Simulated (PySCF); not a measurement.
Choosing a molecule for a target property.

Each SMILES stands for a single optimised conformer of the isolated species, non-relativistic unless stated. Electronic properties by PySCF.

The conformers computed, where there is a choice (atom-mapped SMILES and torsion angles):
- `[CH3:1][S:2][Si:3]1([CH3:4])[CH2:5][SiH2:6][CH2:7]1`: C1–S2–Si3–C4 179°
- `[CH3:1][O:2][CH2:3][P@@:4]([CH3:5])(=[O:6])[C:7]([F:8])([F:9])[F:10]`: C1–O2–C3–P4 -75°, O2–C3–P4–C5 -56°, C3–P4–C7–F8 -63°
- `[CH3:1][C@H:2]([CH2:3][F:4])[O:5][C:6]([CH3:7])([CH3:8])[CH3:9]`: C1–C2–C3–F4 67°, C1–C2–O5–C6 -124°, C2–O5–C6–C7 -62°

(1) Wanted: smallest rotational constant above 3.5 GHz (GFN2-xTB) and HOMO energy above -7 eV (PBE0/pcSseg-1), at GFN2-xTB geometries. Which candidate meets both?
A. `FC([P@](=O)(COC)C)(F)F`
B. `C[C@H](CF)OC(C)(C)C`
C. `[C-]#[N+]C1CC1`
D. `CS[Si]1(C)C[SiH2]C1`
E. `CN=[PH3]`
F. `C=CCl`
G. `N#CC1CC1`

(2) Wanted: dipole moment between 1.6 D and 2.7 D (PBE0/pcSseg-1) and HOMO–LUMO gap above 6.9 eV (PBE0/pcSseg-1), at GFN2-xTB geometries. Which candidate meets both?
A. `[PH3]=NC`
B. `N#CC1CC1`
C. `C[C@H](CF)OC(C)(C)C`
D. `CS[Si]1(C)C[SiH2]C1`
E. `CC1=C2N=NN(C)C2=CC=C1`
F. `FC(F)([P@](COC)(C)=O)F`
G. `[C-]#[N+]C1CC1`

## Answers

(1) E. Computed values:
```csv
species,smallest rotational constant,HOMO energy
FC([P@](=O)(COC)C)(F)F,0.714 GHz,-7.51 eV
C[C@H](CF)OC(C)(C)C,0.824 GHz,-7.38 eV
CS[Si]1(C)C[SiH2]C1,0.882 GHz,-6.62 eV
N#CC1CC1,3.341 GHz,-8.60 eV
[C-]#[N+]C1CC1,3.564 GHz,-8.43 eV
CN=[PH3],5.238 GHz,-6.14 eV
C=CCl,5.516 GHz,-7.62 eV
```

(2) C. Computed values:
```
               species  dipole moment  HOMO–LUMO gap
   CS[Si]1(C)C[SiH2]C1         1.31 D        6.98 eV
   C[C@H](CF)OC(C)(C)C         1.85 D        8.62 eV
              [PH3]=NC         2.50 D        6.84 eV
FC(F)([P@](COC)(C)=O)F         2.94 D        8.03 eV
 CC1=C2N=NN(C)C2=CC=C1         3.63 D        5.65 eV
        [C-]#[N+]C1CC1         3.94 D        9.00 eV
              N#CC1CC1         4.29 D        9.15 eV
```

Run times: 8 timed runs behind this (PBE0/pcSseg-1 NMR shielding; inputs of 6 to 24 atoms) took 3.3 s to 2 min of wall time each (median 27 s), on one thread of various Arm Neoverse and Intel Xeon processors (where recorded). Some hosts were shared with other jobs.
